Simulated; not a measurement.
Program: an electronic-structure code.

input.yaml

```yaml
crystal:
  periodic: [false, false, false]
  atoms:
    - { symbol: O, position_ang: [-1.046805, 0.086345, 0.615312] }
    - { symbol: C, position_ang: [-0.057709, -0.095939, -0.313151] }
    - { symbol: O, position_ang: [1.209202, -0.105214, 0.213399] }
    - { symbol: F, position_ang: [-0.343891, -1.266903, -0.921747] }
    - { symbol: Cl, position_ang: [-0.056324, 1.218802, -1.57125] }
    - { symbol: H, position_ang: [-0.874528, 0.92814, 1.069554] }
    - { symbol: H, position_ang: [-0.896805, 0.186345, 0.615312] }
basis:
  gaussian: { orbitals: "6-31G*" }
hamiltonian:
  xc: b3lyp
  dispersion: d4
md:
  timestep: 0.5
  n_steps: 25
  ensemble: nvt_langevin
  temperature: 700.0
  initial_velocities: maxwell_boltzmann
  seed: 371447
  friction: 0.01
scf:
  lower_state_search: "off"
```

Command:

```bash
$ dft run input.yaml --threads 1 --pin off --max-ram 2048MiB --backend cpu --events-out ev --progress --plain --runs-dir out
```

Question: What happens when this is run, and what is wrong with the input?

Answer: The last atom was typed 0.18 Å from the first. The program accepted the input, but its numbers aren't properties of this system. The calculation hadn't finished when its time ran out.

```
md step     0: t =     0.00 fs  T =   600.0 K  F+E_penalty+E_count = -20109.41047383 eV  E_kin = 0.542892 eV  (16 SCF iters)
[... lines left out ...]
Error: SIGTERM received: run cancelled behind 362 evaluations of the mean field
```

Time and hardware: the B3LYP-D4/6-31G* dynamics run behind this (7 atoms in its input) was stopped at its time limit after 90 s of wall time on one thread of Arm Neoverse V2, with a peak memory of 0.2 GiB. The host was shared, so the time is rough. The program was a development build.
